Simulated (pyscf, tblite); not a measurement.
## Routes from H₃C–SiH: [singlet] + hydrogen chloride (HCl)

Candidate steps break at most two bonds and form at most two. Each was searched with GFN2-xTB (tblite) first. Single points on ωB97X-D3(BJ)/def2-SVP structures (PySCF, gas phase). Energies: ωB97M-D3(BJ)/def2-TZVP, eV, from the separated reactants, singlet surface; ΔG‡ with ideal gas, 1 atm, RRHO with modes under 100 cm⁻¹ raised to 100, one conformer, R ln 2 for chiral ones without a mode under 150 cm⁻¹.

```csv
products,type,ΔE‡,ΔE,ΔG‡ 298 K,ΔG‡ 900 K,ν‡ (cm⁻¹)
H₃C–Si:–Cl [singlet] + H₂,four-centre exchange,-0.10,-1.33,0.34,1.27,830i
CH₄ + :HSi–Cl [singlet],four-centre exchange,0.18,-1.48,0.63,1.55,1001i
H₂C=SiH–Cl + H₂,concerted two-bond exchange,1.49,-0.73,1.83,2.76,1024i
```

Row 1: On the reactant side the descent ends in a complex, 0.32 eV under the separated species and 0.16 eV under the saddle at ωB97X-D3(BJ)/def2-TZVP. Row 2: On the reactant side the descent ends in a complex, 0.32 eV under the separated species and 0.44 eV under the saddle at ωB97X-D3(BJ)/def2-TZVP. Row 3: On the reactant side the descent ends in a complex (not fully relaxed), 0.32 eV under the separated species and 1.72 eV under the saddle at ωB97X-D3(BJ)/def2-TZVP. 

Candidates for which no direct saddle was found, with how the search ended (this doesn't prove that none exists):
- H₃C–Cl + SiH₂: search ended on a saddle between other species
- :HSi–CH₂–Cl + H₂: search ended on a saddle between other species

Plain bond fissions and candidates not yet searched are not listed, and one of them may be faster. Among the unlisted is insertion of the silylene into the H–Cl bond, giving H₃C–SiH₂–Cl, which is the typical reaction of silylenes with HCl. Each barrier is that of the saddle found; lower ones may exist.
